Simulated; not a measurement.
Results at the PBE0-D4/def2-TZVP geometry: HOMO–LUMO gap (ωB97M-V/def2-TZVPP) 10.13 eV; HOMO–LUMO gap (PBE/def2-TZVPP) 2.90 eV; size of the dipole moment (PBE/def2-TZVPP) 0.90 D.

Which molecule gave them?
A. `C/C=N/O`
B. `FSF`
C. `CCCCSC`
D. `N=S=O`

B. The others give `CCCCSC`: 10.90, 5.07, 1.46; `C/C=N/O`: 12.07, 5.05, 0.51; `N=S=O`: 10.95, 3.81, 0.81.

Wall times of runs on species here: PBE0-D4/def2-TZVP vibrational analysis (3 runs), 2.9 to 36 s each. They ran on 2 to 4 threads of various AMD EPYC and Intel Xeon processors. Shared hosts; development build.
